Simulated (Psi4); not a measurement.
**HSE06/def2-TZVP run of PH3S (SMILES [PH3]=S)**

What is the energy change on altering one bond length of PH3S at HSE06/def2-TZVP? 

The calculation is run with Psi4 1.11.

3 further runs of the same task are left out: 3 that didn't finish.

### 1 Starting point

PH3S has 5 atoms, charge 0, and is taken as a singlet. SMILES: `[PH3]=S`. Geometry: relaxed at GFN2-xTB.

Bond lengths: P1–S2 1.914 Å, P1–H3 1.394 Å, P1–H4 1.394 Å, P1–H5 1.394 Å. Angles: S2–P1–H3 118.2°, S2–P1–H4 118.2°, S2–P1–H5 118.2°, H3–P1–H4 99.6°, H3–P1–H5 99.4°, H4–P1–H5 99.4°.

### 2 Energy and forces at HSE06/def2-TZVP

input.json reads:

```json
{
 "schema_name": "qcschema_input",
 "schema_version": 1,
 "molecule": {
  "schema_name": "qcschema_molecule",
  "schema_version": 2,
  "symbols": ["P", "S", "H", "H", "H"],
  "geometry": [0.01496663, -0.01247219, 0.0144753, 2.38424855, -1.77849684, 2.09997705, -2.20500803, 0.87292119, 1.12351777, -1.00622247, -1.2785509, -2.0582708, 0.81203421, 2.19657985, -1.17969933],
  "molecular_charge": 0,
  "molecular_multiplicity": 1,
  "fix_symmetry": "c1",
  "fix_com": true,
  "fix_orientation": true
 },
 "driver": "gradient",
 "model": {
  "method": "hse06",
  "basis": "def2-TZVP"
 },
 "keywords": {
  "puream": true,
  "e_convergence": 1e-09,
  "d_convergence": 1e-08,
  "scf_type": "pk",
  "dft_radial_points": 99,
  "dft_spherical_points": 590,
  "scf_properties": ["LOWDIN_CHARGES", "WIBERG_LOWDIN_INDICES", "DIPOLE"]
 }
}
```

Run with:

```
psi4 --qcschema input.json -n 1 --memory 1600MB
```

stdout:

```text
[...]
  Running in c1 symmetry.
[...]
  Nuclear repulsion =   93.089271445823272
[...]
  Multiplicity = 1
[...]
  Nalpha       = 17
  Nbeta        = 17
[...]
    Number of basis functions: 92
[...]
   @RKS iter   1:  -741.04137126545072    3.18921e-02   5.71149e-03 DIIS/ADIIS
[...]
   @RKS iter  10:  -741.13128079124078   -4.57021e-11   2.26519e-09 DIIS
[...]
    Orbital Energies [Eh]
    ---------------------
    Doubly Occupied:
       1A    -88.974441     2A    -77.273594     3A     -7.947602
       4A     -6.659761     5A     -5.883528     6A     -5.876533
       7A     -5.876532     8A     -4.794564     9A     -4.794561
      10A     -4.793232    11A     -0.768742    12A     -0.621808
      13A     -0.441571    14A     -0.441315    15A     -0.373556
      16A     -0.241970    17A     -0.241943
[...]
  @RKS Final Energy:  -741.13128079124078
   => Energetics <=
    Nuclear Repulsion Energy =             93.0892714458232717
    One-Electron Energy =               -1209.1861391540255681
    Two-Electron Energy =                 413.1701694186198779
    DFT Exchange-Correlation Energy =     -38.2045825016582370
    Empirical Dispersion Energy =           0.0000000000000000
    VV10 Nonlocal Energy =                  0.0000000000000000
    Total Energy =                       -741.1312807912406697
[...]
 Multipole Moments:
 ------------------------------------------------------------------------------------
     Multipole            Electronic (a.u.)      Nuclear  (a.u.)        Total (a.u.)
 ------------------------------------------------------------------------------------
 L = 1.  Multiply by 2.5417464519 to convert [e a0] to [Debye]
 Dipole X            :        -36.8813937           35.9732800           -0.9081137
 Dipole Y            :         27.5286227          -26.8520822            0.6765405
 Dipole Z            :        -32.5013717           31.7023099           -0.7990618
 Magnitude           :                                                    1.3859572
[...]
  -Total Gradient:
     Atom            X                  Y                   Z
    ------   -----------------  -----------------  -----------------
       1       -0.002640388223     0.001793422521    -0.002144793659
       2       -0.004451820778     0.003367396180    -0.003978469119
       3        0.007411501104    -0.002638317605    -0.004481535108
       4        0.003171159994     0.005019980043     0.006844263616
       5       -0.003490717980    -0.007542088725     0.003760067268
[...]
```

The result, in JSON:

```text
{
 "driver": "gradient",
 "model": {
  "method": "hse06",
  "basis": "def2-TZVP"
 },
 "success": true,
 "return_result": [-0.002640388223148861, 0.0017934225212983892, -0.0021447936587198, -0.004451820778337695, 0.00336739617976875, -0.003978469119424288, 0.007411501104252233, -0.0026383176051695614, -0.004481535107597655, 0.0031711599940380947, 0.005019980043260555, 0.006844263616084353, -0.0034907179799537336, -0.007542088724635493, 0.003760067267712351],
 "properties": {
  "calcinfo_nbasis": 92,
  "calcinfo_nmo": 92,
  "calcinfo_nalpha": 17,
  "calcinfo_nbeta": 17,
  "calcinfo_natom": 5,
  "nuclear_repulsion_energy": 93.08927144582327,
  "return_energy": -741.1312807912408,
  "return_gradient": [-0.002640388223148861, 0.0017934225212983892, -0.0021447936587198, -0.004451820778337695, 0.00336739617976875, -0.003978469119424288, 0.007411501104252233, -0.0026383176051695614, -0.004481535107597655, 0.0031711599940380947, 0.005019980043260555, 0.006844263616084353, -0.0034907179799537336, -0.007542088724635493, 0.003760067267712351],
  "scf_one_electron_energy": -1209.1861391540256,
  "scf_two_electron_energy": 413.1701694186199,
  "scf_xc_energy": -38.20458250165824,
  "scf_dipole_moment": [-0.9081137144333766, 0.67654050075976, -0.7990618056348495],
  "scf_total_energy": -741.1312807912408,
  "scf_total_gradient": [-0.002640388223148861, 0.0017934225212983892, -0.0021447936587198, -0.004451820778337695, 0.00336739617976875, -0.003978469119424288, 0.007411501104252233, -0.0026383176051695614, -0.004481535107597655, 0.0031711599940380947, 0.005019980043260555, 0.006844263616084353, -0.0034907179799537336, -0.007542088724635493, 0.003760067267712351],
  "scf_iterations": 10
 }
}
```

Run time: 60 s. Hardware: 1 thread of AMD EPYC 7R43 (Zen 3), shared host; peak memory 0.74 GiB.

### 3 The distorted shape at the same level

h3ps.xyz reads:

```xyz
5
H3PS
P     -1.496598     1.114844    -1.316655
S      1.261690    -0.941140     1.111260
H     -2.671358     1.583374    -0.729775
H     -2.036988     0.444864    -2.413505
H     -1.074808     2.283824    -1.948585
```

run.py reads:

```python
import psi4

psi4.set_memory('1600 MB')
psi4.set_num_threads(1)
psi4.set_output_file('h3ps.out', False)

with open('h3ps.xyz') as f:
    atoms = ''.join(f.readlines()[2:])
m = psi4.geometry('0 1\n' + atoms + 'symmetry c1')

options = {'basis': 'def2-TZVP', 'puream': True, 'e_convergence': 1e-09, 'd_convergence': 1e-08, 'scf_type': 'pk', 'dft_radial_points': 99, 'dft_spherical_points': 590}
psi4.set_options(options)

E, wfn = psi4.gradient("hse06", molecule=m, return_wfn=True)
print('gradient / Eh bohr^-1')
print(E.np.round(6))
print(f'energy = {wfn.energy():.10f} Eh')
```

Run with:

```
python run.py
```

h3ps.out:

```text
[...]
  Running in c1 symmetry.
[...]
  Nuclear repulsion =   53.044682609102260
[...]
  Multiplicity = 1
[...]
  Nalpha       = 17
  Nbeta        = 17
[...]
    Number of basis functions: 92
[...]
   @RKS iter   1:  -740.88833055997600   -4.40028e-01   5.39129e-03 DIIS/ADIIS
[...]
   @RKS iter  11:  -740.96022324283547   -1.28466e-11   5.76333e-09 DIIS
[...]
    Orbital Energies [Eh]
    ---------------------
    Doubly Occupied:
       1A    -89.053713     2A    -77.220950     3A     -8.019217
       4A     -6.613254     5A     -5.966153     6A     -5.943020
       7A     -5.943020     8A     -4.747874     9A     -4.747873
      10A     -4.744321    11A     -0.674298    12A     -0.659484
      13A     -0.417415    14A     -0.417159    15A     -0.282901
      16A     -0.250330    17A     -0.250330
[...]
  @RKS Final Energy:  -740.96022324283547
   => Energetics <=
    Nuclear Repulsion Energy =             53.0446826091022601
    One-Electron Energy =               -1128.9662041891408535
    Two-Electron Energy =                 373.0101402284257688
    DFT Exchange-Correlation Energy =     -38.0488418912225583
    Empirical Dispersion Energy =           0.0000000000000000
    VV10 Nonlocal Energy =                  0.0000000000000000
    Total Energy =                       -740.9602232428353545
[...]
 Multipole Moments:
 ------------------------------------------------------------------------------------
     Multipole            Electronic (a.u.)      Nuclear  (a.u.)        Total (a.u.)
 ------------------------------------------------------------------------------------
 L = 1.  Multiply by 2.5417464519 to convert [e a0] to [Debye]
 Dipole X            :          2.9602471           -3.6667497           -0.7065026
 Dipole Y            :         -2.2097695            2.7362973            0.5265278
 Dipole Z            :          2.6087917           -3.2307007           -0.6219090
 Magnitude           :                                                    1.0784935
[...]
  -Total Gradient:
     Atom            X                  Y                   Z
    ------   -----------------  -----------------  -----------------
       1       -0.019588185384     0.014516654418    -0.017179746843
       2        0.004260791229    -0.003175457824     0.003749765831
       3        0.008100723095    -0.004310198351     0.000668204472
       4        0.005611343453     0.000188995135     0.007288376054
       5        0.001610532659    -0.007216499864     0.005469034334
[...]
```

On the terminal:

```text
gradient / Eh bohr^-1
[[-0.019588  0.014517 -0.01718 ]
 [ 0.004261 -0.003175  0.00375 ]
 [ 0.008101 -0.00431   0.000668]
 [ 0.005611  0.000189  0.007288]
 [ 0.001611 -0.007216  0.005469]]
energy = -740.9602232428 Eh
```

It took 53 s on 1 thread of AMD EPYC 7R43 (Zen 3), shared host; peak memory 0.94 GiB.

### 4 What came out

At HSE06/def2-TZVP:

| quantity | value |
| --- | --- |
| first shape: total energy | -741.13128 Eh |
| first shape: dipole moment | 3.52 D |
| first shape: HOMO energy | -6.58 eV |
| first shape: LUMO energy | -0.31 eV |
| first shape: HOMO–LUMO gap | 6.28 eV |
| first shape: largest force on an atom | 0.469 eV/Å |
| distorted shape: total energy | -740.96022 Eh |
| distorted shape: dipole moment | 2.74 D |
| distorted shape: HOMO energy | -6.81 eV |
| distorted shape: LUMO energy | -6.04 eV |
| distorted shape: HOMO–LUMO gap | 0.77 eV |
| distorted shape: largest force on an atom | 1.534 eV/Å |
| energy change with the P1–S2 bond stretched from 1.914 to 4.211 Å | 4.655 eV |

**Reading.** One bond (distorted shape) is far stretched, which a spin-restricted single reference describes badly; a broken-symmetry solution may lie lower. With the P1–S2 bond stretched from 1.914 to 4.211 Å the energy rises by 4.65 eV (449 kJ/mol). The first shape isn't relaxed at this level, so the change isn't measured from a minimum. A restricted reference can't describe the breaking bond well at this length. The largest force (first shape) is 0.47 eV/Å: the shape isn't a stationary point for this species at this level.
